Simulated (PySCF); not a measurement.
Isomers of C5H12S, from PySCF 2.14.0, PBE0-D3(BJ)/def2-SVP geometry optimisation, gas phase. One conformer each, no zero-point energy, no frequencies.

Problem. Which is lowest in electronic energy at this level?
A. `[CH3:1][CH2:2][CH2:3][CH2:4][S:5][CH3:6]` with C1–C2–C3–C4 178°, C2–C3–C4–S5 -62°, C3–C4–S5–C6 -69°: A = 5216, B = 1305, C = 1247 MHz, dipole 1.51 D
B. `[CH3:1][CH2:2][CH2:3][CH2:4][CH2:5][SH:6]` with C1–C2–C3–C4 180°, C2–C3–C4–C5 179°, C3–C4–C5–S6 177°, C4–C5–S6–H 63°: A = 14464, B = 792.3, C = 772.2 MHz, dipole 1.73 D
C. `[CH3:1][CH2:2][S:3][CH:4]([CH3:5])[CH3:6]` with C1–C2–S3–C4 66°, C2–S3–C4–C5 64°: A = 4314, B = 1742, C = 1553 MHz, dipole 1.59 D
D. `[CH3:1][C:2]([CH3:3])([CH3:4])[CH2:5][SH:6]` with C2–C5–S6–H 75° (neopentyl mercaptan): A = 4336, B = 1693, C = 1687 MHz, dipole 1.54 D

Solution. D. That is neopentyl mercaptan (`CC(C)(C)CS`), 2.8 kcal/mol below the next.

```json
{"SMILES": "CC(C)(C)CS", "mapped SMILES": "[CH3:1][C:2]([CH3:3])([CH3:4])[CH2:5][SH:6]", "E (Eh)": "-595.32063", "relative (kcal/mol)": "0.0", "relative (kJ/mol)": "0.0", "dipole (D)": "1.54"}
{"SMILES": "CCCCCS", "mapped SMILES": "[CH3:1][CH2:2][CH2:3][CH2:4][CH2:5][SH:6]", "E (Eh)": "-595.31621", "relative (kcal/mol)": "2.8", "relative (kJ/mol)": "11.6", "dipole (D)": "1.73"}
{"SMILES": "CCSC(C)C", "mapped SMILES": "[CH3:1][CH2:2][S:3][CH:4]([CH3:5])[CH3:6]", "E (Eh)": "-595.31599", "relative (kcal/mol)": "2.9", "relative (kJ/mol)": "12.2", "dipole (D)": "1.59"}
{"SMILES": "CCCCSC", "mapped SMILES": "[CH3:1][CH2:2][CH2:3][CH2:4][S:5][CH3:6]", "E (Eh)": "-595.31341", "relative (kcal/mol)": "4.5", "relative (kJ/mol)": "18.9", "dipole (D)": "1.51"}
```

As drawn, the lowest has an S–H bond and a quaternary carbon, which the highest lacks.

Cost: 4 timed runs behind this (PBE0-D3(BJ)/def2-SVP geometry optimisation; inputs of 18 atoms) took 43 s to 2.2 min of wall time each, on one thread of Intel Xeon Platinum 8259CL (where recorded). Some hosts were shared with other jobs.
